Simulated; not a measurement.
Rock-salt CdO, treated with r²SCAN (plane waves, PAW).

Settings: plane-wave cutoff 600 eV, 16×16×16 k mesh, scalar-relativistic PAW data made under PBE.

Computed at the level's own relaxed cell.

Elastic tensor (GPa, Voigt notation, ions relaxed):

```
  221.2   112.4   112.4     0.0     0.0     0.0
  112.4   221.2   112.4     0.0     0.0     0.0
  112.4   112.4   221.2     0.0     0.0     0.0
    0.0     0.0     0.0    52.6     0.0     0.0
    0.0     0.0     0.0     0.0    52.6     0.0
    0.0     0.0     0.0     0.0     0.0    52.6
```

Question: Work out the Voigt, Reuss and Hill averages of the bulk and shear moduli, Young's modulus and Poisson's ratio from the printed constants.

Answer: K_V = [C11 + C22 + C33 + 2(C12 + C13 + C23)]/9 = [663.6 + 2 × 337.2]/9 = 148.7 GPa. G_V = [663.6 − 337.2 + 3 × 157.8]/15 = 53.3 GPa. From the compliances S = C⁻¹, K_R = 148.7 and G_R = 53.3 GPa. Hill means: K = 148.7, G = 53.3 GPa. E = 9KG/(3K + G) = 143 GPa, ν = (3K − 2G)/(6K + 2G) = 0.34, K/G = 2.79.

The computed numbers hold no vibrational or temperature effects.

The program is a code for electronic structure.
